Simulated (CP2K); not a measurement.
# B3LYP/6-31G(d) (spherical functions) run of HCl (SMILES Cl)

What is the vertical ionisation energy of HCl at B3LYP/6-31G* (spherical functions)? 

Program for the calculation: CP2K 2026.2.

3 further runs of the same task are left out: 2 that didn't finish, 1 set aside as unsound or not needed.

### 1 The structure to begin with

HCl: 2 atoms, total charge 0, spin state singlet. As SMILES, `Cl`. The coordinates come from a PBE0-D4/def2-TZVP relaxation.

Bond lengths: Cl1–H2 1.279 Å.

### 2 The energy at B3LYP/6-31G(d) (spherical functions)

qs.inp reads:

```
&GLOBAL
   PROJECT_NAME qs
   RUN_TYPE ENERGY
   PRINT_LEVEL MEDIUM
&END GLOBAL
&FORCE_EVAL
   METHOD QS
   &DFT
      BASIS_SET_FILE_NAME ./6_31gs.basis
      POTENTIAL_FILE_NAME POTENTIAL
      &QS
         METHOD GAPW
         EPS_DEFAULT 1.0E-10
      &END QS
      &MGRID
         CUTOFF 280
         REL_CUTOFF 50
         NGRIDS 4
      &END MGRID
      &POISSON
         PERIODIC NONE
         POISSON_SOLVER WAVELET
      &END POISSON
      &SCF
         SCF_GUESS ATOMIC
         EPS_SCF 1.0E-07
         MAX_SCF 80
         ADDED_MOS 5
         &DIAGONALIZATION
            ALGORITHM STANDARD
         &END DIAGONALIZATION
         &MIXING
            METHOD DIRECT_P_MIXING
            ALPHA 0.4
         &END MIXING
      &END SCF
      &XC
         &XC_FUNCTIONAL
            &HYB_GGA_XC_B3LYP
            &END HYB_GGA_XC_B3LYP
         &END XC_FUNCTIONAL
         &HF
            FRACTION 0.2
            &SCREENING
               EPS_SCHWARZ 1.0E-10
            &END SCREENING
            &MEMORY
               MAX_MEMORY 1050
            &END MEMORY
         &END HF
      &END XC
      &PRINT
         &MOMENTS
            PERIODIC F
            REFERENCE COM
            MAX_MOMENT 1
         &END MOMENTS
         &MO ON
            ENERGIES T
            OCCUPATION_NUMBERS T
            NDIGITS 6
            &EACH
               QS_SCF 0
            &END EACH
            ADD_LAST NUMERIC
         &END MO
         &LOWDIN ON
         &END LOWDIN
         &HIRSHFELD OFF
         &END HIRSHFELD
      &END PRINT
   &END DFT
   &SUBSYS
      &CELL
         ABC 11.1 11.1 11.1
         PERIODIC NONE
      &END CELL
      &COORD
         Cl     6.096000     5.371500     5.830800
         H      5.004000     5.728500     5.269200
      &END COORD
      &KIND Cl
         BASIS_SET 6-31Gs
         POTENTIAL ALL
         LEBEDEV_GRID 194
         RADIAL_GRID 100
      &END KIND
      &KIND H
         BASIS_SET 6-31Gs
         POTENTIAL ALL
         LEBEDEV_GRID 194
         RADIAL_GRID 100
      &END KIND
   &END SUBSYS
&END FORCE_EVAL
```

On the command line:

```
OMP_NUM_THREADS=1 cp2k.psmp -i qs.inp -o qs.out
```

The program printed:

```text
CP2K| version string:                                       CP2K version 2026.2
[...]
 GLOBAL| Method name                                                        CP2K
[...]
 GLOBAL| Run type                                                         ENERGY
[...]
 DFT| Spin restricted Kohn-Sham (RKS) calculation                            RKS
 DFT| Multiplicity                                                             1
[...]
 DFT| Charge                                                                   0
[...]
 FUNCTIONAL| HYB_GGA_XC_B3LYP:
[...]
 QS| Method:                                                                GAPW
[...]
 QS| Density cutoff [a.u.]:                                                140.0
[...]
 QS| Relative density cutoff [a.u.]:                                        25.0
[...]
                             - Atoms:                                          2
[...]
                             - Spherical basis functions:                     20
[...]
 Number of electrons:                                                         18
[...]
     1 P_Mix/Diag. 0.40E+00    2.3     0.43378478      -460.8260222709 -4.61E+02
[...]
    11 DIIS/Diag.  0.11E-06    1.4     0.00000008      -460.7921470757 -1.82E-12
  *** SCF run converged in    11 steps ***
[...]
  Overlap energy of the core charge distribution:               0.00000082633930
  Self energy of the core charge distribution:               -200.25290035557865
  Core Hamiltonian energy:                                   -265.10931426372059
  Hartree energy:                                              46.69418316144020
  Exchange-correlation energy:                                 -3.17028564993516
  Hartree-Fock Exchange energy:                                -5.57800770527829
[...]
                     Mulliken Population Analysis
 #  Atom  Element  Kind  Atomic population                           Net charge
       1     Cl       1         17.226544                             -0.226544
       2     H        2          0.773456                              0.226544
 # Total charge                             18.000000                  0.000000
[...]
  Dipole moment [Debye]
    X= -0.1249250E+01 Y=  0.4084086E+00 Z= -0.6424714E+00  Total=      1.4629397
 ENERGY| Total FORCE_EVAL ( QS ) energy [hartree]           -460.792147075671721
[...]
```

It took 18 s on 1 thread of Arm Neoverse V1, shared host; peak memory 0.77 GiB.

### 3 The doublet cation

job.inp reads:

```
&GLOBAL
   PROJECT job
   RUN_TYPE ENERGY
   PRINT_LEVEL MEDIUM
&END

&FORCE_EVAL
   METHOD QUICKSTEP
   &DFT
      BASIS_SET_FILE_NAME ./6_31gs.basis
      POTENTIAL_FILE_NAME POTENTIAL
      CHARGE 1
      MULTIPLICITY 2
      UKS T
      &QS
         METHOD GAPW
         EPS_DEFAULT 1.0E-10
      &END
      &MGRID
         CUTOFF 280
         REL_CUTOFF 50
         NGRIDS 4
      &END
      &POISSON
         PERIODIC NONE
         POISSON_SOLVER WAVELET
      &END
      &SCF
         SCF_GUESS ATOMIC
         EPS_SCF 1.0E-06
         MAX_SCF 30
         &OT
            MINIMIZER DIIS
            PRECONDITIONER FULL_ALL
         &END
         &OUTER_SCF
            EPS_SCF 1.0E-06
            MAX_SCF 8
         &END
      &END
      &XC
         &XC_FUNCTIONAL
            &HYB_GGA_XC_B3LYP
            &END
         &END
         &HF
            FRACTION 0.2
            &SCREENING
               EPS_SCHWARZ 1.0E-10
            &END
            &MEMORY
               MAX_MEMORY 1050
            &END
         &END
      &END
      &PRINT
         &MOMENTS
            PERIODIC F
            REFERENCE COM
            MAX_MOMENT 1
         &END
         &MO_CUBES
            NLUMO 3
            NHOMO -1
            WRITE_CUBE F
         &END
         &LOWDIN ON
         &END
         &HIRSHFELD OFF
         &END
         &MO_MOLDEN ON
            NDIGITS 8
            NLUMO 3
         &END
      &END
   &END
   &SUBSYS
      &CELL
         ABC 11.1 11.1 11.1
         PERIODIC NONE
      &END
      &COORD
         Cl     0.546000    -0.178500     0.280800
         H     -0.546000     0.178500    -0.280800
      &END
      &TOPOLOGY
         &CENTER_COORDINATES
         &END
      &END
      &KIND Cl
         BASIS_SET 6-31Gs
         POTENTIAL ALL
         LEBEDEV_GRID 194
         RADIAL_GRID 100
      &END
      &KIND H
         BASIS_SET 6-31Gs
         POTENTIAL ALL
         LEBEDEV_GRID 194
         RADIAL_GRID 100
      &END
   &END
&END
```

On the command line:

```
OMP_NUM_THREADS=1 cp2k.psmp job.inp > job.out
```

The program printed:

```text
CP2K| version string:                                       CP2K version 2026.2
[...]
 GLOBAL| Method name                                                        CP2K
[...]
 GLOBAL| Run type                                                         ENERGY
[...]
 DFT| Spin unrestricted (spin-polarized) Kohn-Sham calculation               UKS
 DFT| Multiplicity                                                             2
[...]
 DFT| Charge                                                                   1
[...]
 FUNCTIONAL| HYB_GGA_XC_B3LYP:
[...]
 QS| Method:                                                                GAPW
[...]
 QS| Density cutoff [a.u.]:                                                140.0
[...]
 QS| Relative density cutoff [a.u.]:                                        25.0
[...]
                             - Atoms:                                          2
[...]
                             - Spherical basis functions:                     20
[...]
 Number of electrons:                                                          9
[...]
     1 OT DIIS     0.15E+00    3.2     0.53535073      -437.6918176929 -4.38E+02
[...]
    14 OT DIIS     0.15E+00    2.3     0.00000058      -460.3238900698 -1.68E-10
  *** SCF run converged in    14 steps ***
[...]
  Overlap energy of the core charge distribution:               0.00000082633930
  Self energy of the core charge distribution:               -200.25290035557865
  Core Hamiltonian energy:                                   -265.39988885704690
  Hartree energy:                                              47.14050795393264
  Exchange-correlation energy:                                 -2.89966470539959
  Hartree-Fock Exchange energy:                                -5.51922720856708
[...]
                     Mulliken Population Analysis
 #  Atom  Element  Kind  Atomic population (alpha,beta) Net charge  Spin moment
       1     Cl       1         8.695396     7.670136     0.634468     1.025260
       2     H        2         0.304604     0.329864     0.365532    -0.025260
 # Total charge and spin        9.000000     8.000000     1.000000     1.000000
[...]
  Dipole moment [Debye]
    X= -0.1609544E+01 Y=  0.5261979E+00 Z= -0.8277641E+00  Total=      1.8848634
[...]
 HOMO - LUMO gap [eV] :    2.624342
 ENERGY| Total FORCE_EVAL ( QS ) energy [hartree]           -460.323890069832487
[...]
```

It took 1.8 min on 1 thread of Arm Neoverse V1, shared host; peak memory 0.96 GiB.

### 4 What came out

Level: B3LYP/6-31G* (spherical functions).

| quantity | value |
| --- | --- |
| singlet HCl: total energy | -460.79215 Eh |
| singlet HCl: dipole moment | 1.46 D |
| singlet HCl: HOMO energy | -9.02 eV |
| singlet HCl: LUMO energy | 0.38 eV |
| singlet HCl: HOMO–LUMO gap | 9.40 eV |
| doublet cation: total energy | -460.32389 Eh |
| doublet cation: HOMO energy (highest over α and β) | -19.06 eV |
| doublet cation: LUMO energy (lowest over α and β) | -16.44 eV |
| doublet cation: ⟨S²⟩ | 0.752 |
| vertical ionisation energy (to the doublet cation) | 12.742 eV |

Removing an electron at fixed nuclei costs 12.74 eV (294 kcal/mol). The negative HOMO energy of the first species, 9.02 eV, lies 3.72 eV below that difference.
